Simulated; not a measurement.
Input file:

```yaml
crystal:
  periodic: [false, false, false]
  atoms:
    - {symbol: N, position_ang: [-0.060889, 0.003542, 0.662424]}
    - {symbol: C, position_ang: [0.023429, 0.011915, -0.667894]}
    - {symbol: H, position_ang: [0.694444, -0.020508, 1.248866]}
    - {symbol: H, position_ang: [-0.012217, 0.851077, -1.196290]}
    - {symbol: H, position_ang: [-0.115276, -1.021766, -1.299174]}
basis:
  gaussian: {orbitals: cc-pVDZ}
magnetization: {spin_polarized: false, initial_magnetization: 2}
correlation: {method: sc_nevpt2, electrons: outside_noble_gas, active_space: {window: {electrons: 2, orbitals: 5}}}
output: {forces: true}
```

```sh
$ dft run in.yaml --threads 1 --pin off --events-out ev --progress --plain --max-ram 2393MiB
```

Log:

```
396 factors; integrals over basis functions are off by at most 1.4e-3 eV
mean field evaluation 1: about -2554.4438 eV, gradient 1.8e1 eV
mean field evaluation 2: about -2554.4444 eV, gradient 1.8e1 eV
mean field evaluation 4: about -2556.1287 eV, gradient 3.2e0 eV
mean field evaluation 8: about -2556.1974 eV, gradient 1.1e-1 eV
mean field -2556.19758751 eV, -93.9385286880 hartree, gradient 1.0e-6 eV, S^2 2.000000; 0 other end points of the search recorded, 0 dependent functions left out
reference -2556.19758751 eV, -93.9385286880 hartree; 9, 7 occupied and 34, 36 virtual orbitals, 396 factors
state -2556.22289211 eV, -93.9394586148 hartree
state -2556.22289211 eV, -93.9394586148 hartree; corrected -2563.36210943 eV, -94.2018200124 hartree
WARN: 1 active orbitals are nearly empty or full. The corrections depend on them more than the energy does, and are more stable in an active space without them
the calculation of the forces begins
Error: an active orbital is full or empty, and SC-NEVPT2 has no forces then: leave it out of the active space
```

The run gave no result to rely on (stopped by an error).

Ran on 1 thread of Arm Neoverse V2, shared host: 0.81 s wall, 0.16 GiB peak host memory.
